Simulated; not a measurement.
The gradient vanishes at this geometry of SiH4 (point group Td).

```xyz
5

Si     0.0000     0.0000     0.0000
H     -0.1762     1.2390    -0.8239
H     -0.7639     0.1395     1.2813
H      1.4541    -0.1950     0.3041
H     -0.5140    -1.1835    -0.7616
```
Charge 0, spin multiplicity 1.

Question: Minimum or saddle, according to PBE/6-31G*, unrestricted?

Answer: Minimum. Modes (cm⁻¹): 866, 866, 866, 938, 938, 2192 (the lowest ones). No other multiplicity that converged ends lower. At this point <S²> = 0.00.
